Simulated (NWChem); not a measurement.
# C2H7Al (AlMe2H) at 3 levels

Wanted: a comparison of 3 runs (HF/STO-3G, HF/3-21G, B3LYP/6-31G*) of C2H7Al (AlMe2H). 

The results are computed with NWChem 7.3.0.

### 1 The structure to begin with

C2H7Al: 10 atoms, total charge 0, spin state singlet. As SMILES, `[H][Al]([CH3])[CH3]`. Geometry: a GFN2-xTB relaxation, a rough one for these elements and not checked as a minimum.

Bond lengths: Al1–C2 1.990 Å, Al1–C6 1.990 Å, C2–H3 1.097 Å, C2–H4 1.096 Å, C2–H5 1.097 Å, C6–H7 1.096 Å, C6–H8 1.096 Å, C6–H9 1.097 Å, Al1–H10 1.553 Å. Some angles: C2–Al1–C6 128.0°, Al1–C2–H3 113.0°, Al1–C2–H4 113.3°, Al1–C2–H5 111.2°, C2–Al1–H10 116.1°, C6–Al1–H10 115.9°, Al1–C6–H7 113.3°, Al1–C6–H8 113.2°, Al1–C6–H9 111.0°, H3–C2–H4 105.9°.

### 2 Energy and forces at HF/STO-3G (run 1)

The input, a.nw:

```
start a
title "C2H7Al gradient"
memory stack 880 mb heap 220 mb global 1100 mb

geometry units atomic noautosym nocenter noautoz
  Al  -0.62011363  -1.05762302  -0.00746442
  C    3.12876285  -1.34661884  -0.00370386
  H    3.99979432  -0.54958905   1.69978975
  H    4.02526782  -0.38210262  -1.60316806
  H    3.72720132  -3.32933838  -0.09732090
  C   -2.70011628   2.07444685   0.00476211
  H   -2.48111592   3.20856599  -1.71511543
  H   -2.25285590   3.34371920   1.58026457
  H   -4.71841937   1.62633610   0.15966296
  H   -2.10842413  -3.58779623  -0.01774453
end

basis spherical bse
  * library STO-3G
end

scf
  thresh 1e-08
  maxiter 80
end

task scf gradient
```

Launch:

```bash
$ nwchem a.nw > a.out
```

The log of the run:

```text
[...]
  functions       =    26
[...]
  wavefunction    = RHF
[...]
         Total SCF energy =   -317.921452124584
      One-electron energy =   -629.701297117008
      Two-electron energy =    216.799615904636
 Nuclear repulsion energy =     94.980229087788
        Time for solution =      1.0s
[...]
                         RHF ENERGY GRADIENTS
    atom               coordinates                        gradient
                 x          y          z           x          y          z
   1 Al     -0.620114  -1.057623  -0.007464    0.004817   0.008172   0.000251
   2 C       3.128763  -1.346619  -0.003704    0.020776  -0.005800  -0.000311
   3 H       3.999794  -0.549589   1.699790    0.006646   0.003659   0.007878
   4 H       4.025268  -0.382103  -1.603168    0.006611   0.004360  -0.007134
   5 H       3.727201  -3.329338  -0.097321    0.005164  -0.010959  -0.000413
   6 C      -2.700116   2.074447   0.004762   -0.015015   0.015394  -0.000519
   7 H      -2.481116   3.208566  -1.715115   -0.000549   0.007621  -0.007490
   8 H      -2.252856   3.343719   1.580265    0.000937   0.007952   0.007103
   9 H      -4.718419   1.626336   0.159663   -0.012037  -0.001005   0.000748
  10 H      -2.108424  -3.587796  -0.017745   -0.017349  -0.029393  -0.000113
[...]
```

Run time: 1.8 s. Hardware: 1 thread of Intel Xeon Platinum 8375C at 2.90GHz (Ice Lake), shared host; peak memory 0.099 GiB.

### 3 Energy and gradient at HF/3-21G (run 2)

The input, test.nw:

```
start test
title "C2H7Al gradient"
memory 2200 mb

geometry units angstroms noautosym nocenter noautoz
 Al   -0.328150   -0.559670   -0.003950
 C     1.655670   -0.712600   -0.001960
 H     2.116600   -0.290830    0.899490
 H     2.130080   -0.202200   -0.848360
 H     1.972350   -1.761810   -0.051500
 C    -1.428840    1.097750    0.002520
 H    -1.312950    1.697900   -0.907600
 H    -1.192160    1.769420    0.836240
 H    -2.496880    0.860620    0.084490
 H    -1.115730   -1.898580   -0.009390
end

basis "ao basis" spherical bse
 * library 3-21G
end

scf
 thresh 1e-08
 maxiter 80
 noprint "final vectors analysis"
end

task scf gradient
```

Launch:

```bash
$ nwchem test.nw > test.out
```

The log of the run:

```text
[...]
  functions       =    45
[...]
  wavefunction    = RHF
[...]
         Total SCF energy =   -319.966407229321
      One-electron energy =   -630.106511968579
      Two-electron energy =    215.159868808220
 Nuclear repulsion energy =     94.980235931039
        Time for solution =      1.0s
[...]
                         RHF ENERGY GRADIENTS
    atom               coordinates                        gradient
                 x          y          z           x          y          z
   1 Al     -0.620114  -1.057623  -0.007464   -0.005056  -0.008544   0.000157
   2 C       3.128763  -1.346619  -0.003704   -0.011658  -0.000253   0.000062
   3 H       3.999794  -0.549589   1.699790    0.003449   0.000765   0.003206
   4 H       4.025268  -0.382103  -1.603168    0.003478   0.001017  -0.003048
   5 H       3.727201  -3.329338  -0.097321    0.004249  -0.005363  -0.000246
   6 C      -2.700116   2.074447   0.004762    0.005533  -0.010282  -0.000884
   7 H      -2.481116   3.208566  -1.715115   -0.001270   0.003441  -0.002861
   8 H      -2.252856   3.343719   1.580264   -0.000625   0.003557   0.003090
   9 H      -4.718419   1.626336   0.159663   -0.006692   0.000990   0.000462
  10 H      -2.108424  -3.587796  -0.017745    0.008593   0.014672   0.000060
[...]
```

Run time: 1.8 s. Hardware: 1 thread of Intel Xeon Platinum 8375C at 2.90GHz (Ice Lake), shared host; peak memory 0.099 GiB.

### 4 Energy and forces at B3LYP/6-31G(d) (Cartesian functions) (run 3)

The input, run.py:

```python
from ase import Atoms
from ase.calculators.nwchem import NWChem

mol = Atoms(['Al', 'C', 'H', 'H', 'H', 'C', 'H', 'H', 'H', 'H'], positions=[
    [-0.328150, -0.559670, -0.003950],
    [1.655670, -0.712600, -0.001960],
    [2.116600, -0.290830, 0.899490],
    [2.130080, -0.202200, -0.848360],
    [1.972350, -1.761810, -0.051500],
    [-1.428840, 1.097750, 0.002520],
    [-1.312950, 1.697900, -0.907600],
    [-1.192160, 1.769420, 0.836240],
    [-2.496880, 0.860620, 0.084490],
    [-1.115730, -1.898580, -0.009390],
])

calc = NWChem(
    label='c2h7al',
    theory='dft',
    memory='2200 mb',
    basis='6-31G*',
    dft={'xc': 'b3lyp', 'mult': '1', 'grid': 'xfine', 'convergence': 'energy 1e-08', 'iterations': '100', 'mulliken': None},
)
mol.calc = calc

forces = mol.get_forces()
print("Total energy (eV):", round(mol.get_potential_energy(), 6))
print("forces (eV/A):")
for s, f in zip(mol.symbols, forces):
    print(f"{s:2s} {f[0]:10.5f} {f[1]:10.5f} {f[2]:10.5f}")
print("dipole (e A):", mol.get_dipole_moment().round(4))
```

Launch:

```bash
$ export ASE_NWCHEM_COMMAND="nwchem PREFIX.nwi > PREFIX.nwo"
$ python run.py
```

The log of the run:

```text
Total energy (eV): -8785.46386
forces (eV/A):
Al    0.30005    0.50913   -0.00617
C    -0.13159    0.05281   -0.00694
H    -0.02011    0.08012    0.06788
H    -0.01440    0.09194   -0.06114
H    -0.10048   -0.02329   -0.00026
C     0.10876   -0.09009    0.04309
H     0.08392    0.01846   -0.08747
H     0.08423    0.03301    0.05533
H     0.02705   -0.09544   -0.00190
H    -0.33748   -0.57670   -0.00242
dipole (e A): [0.0844 0.1434 0.0007]
```

The calculator wrote c2h7al.nwi:

```
title "c2h7al"

permanent_dir c2h7al

scratch_dir c2h7al

start c2h7al

geometry units angstrom nocenter noautosym noautoz
  Al -3.2815000000000000e-01 -5.5967000000000000e-01 -3.9500000000000004e-03
  C  1.6556700000000000e+00 -7.1260000000000001e-01 -1.9599999999999999e-03
  H  2.1166000000000000e+00 -2.9082999999999998e-01 8.9949000000000001e-01
  H  2.1300800000000000e+00 -2.0219999999999999e-01 -8.4836000000000000e-01
  H  1.9723500000000000e+00 -1.7618100000000001e+00 -5.1499999999999997e-02
  C  -1.4288400000000001e+00 1.0977500000000000e+00 2.5200000000000001e-03
  H  -1.3129500000000001e+00 1.6979000000000000e+00 -9.0759999999999996e-01
  H  -1.1921600000000001e+00 1.7694200000000000e+00 8.3623999999999998e-01
  H  -2.4968800000000000e+00 8.6062000000000005e-01 8.4489999999999996e-02
  H  -1.1157300000000001e+00 -1.8985799999999999e+00 -9.3900000000000008e-03
end

memory 2200 mb

basis noprint
   * library 6-31G*
end

dft
  xc b3lyp
  mult 1
  grid xfine
  convergence energy 1e-08
  iterations 100
  mulliken
end

task dft gradient
```

c2h7al.nwo, cut to the lines that bear on the results:

```text
[...]
         Total DFT energy =     -322.859844484845
[...]
  wavefunction    = closed shell
                         DFT ENERGY GRADIENTS
    atom               coordinates                        gradient
                 x          y          z           x          y          z
   1 Al     -0.620114  -1.057623  -0.007464   -0.005835  -0.009901   0.000120
   2 C       3.128763  -1.346619  -0.003704    0.002559  -0.001027   0.000135
   3 H       3.999794  -0.549589   1.699790    0.000391  -0.001558  -0.001320
[... 6 lines of this table left out ...]
  10 H      -2.108424  -3.587796  -0.017745    0.006563   0.011215   0.000047
[...]
```

Wall time 30 s (1 thread of Intel Xeon Platinum 8375C at 2.90GHz (Ice Lake), shared host); peak memory 0.15 GiB.

### 5 Overview of the runs

| run | level | Cartesian functions | iteration cap | energy (Eh) | dipole moment (D) | HOMO energy (eV) | LUMO energy (eV) | wall time |
| --- | --- | --- | --- | --- | --- | --- | --- | --- |
| 1 | HF/STO-3G | no | 80 | -317.921452 | 0.14 | -8.82 | 8.83 | 1.8 s |
| 2 | HF/3-21G | no | 80 | -319.966407 | 0.76 | – | – | 1.8 s |
| 3 | B3LYP/6-31G* (Cartesian functions) | yes | 100 | -322.859844 | 0.80 | -7.38 | -1.01 | 30 s |

### 6 Outcome

```
                       quantity          value
            run 3: total energy  -322.85984 Eh
           run 3: dipole moment         0.80 D
             run 3: HOMO energy       -7.38 eV
             run 3: LUMO energy       -1.01 eV
           run 3: HOMO–LUMO gap        6.36 eV
run 3: largest force on an atom     0.668 eV/Å
```

What this shows: The dipole moment (its size) runs from 0.14 D (HF/STO-3G) to 0.80 D (B3LYP/6-31G*). The two ends differ in method and basis. In run 1 the basis is minimal, so the values are rough. All runs together took 33 s, the longest 30 s.
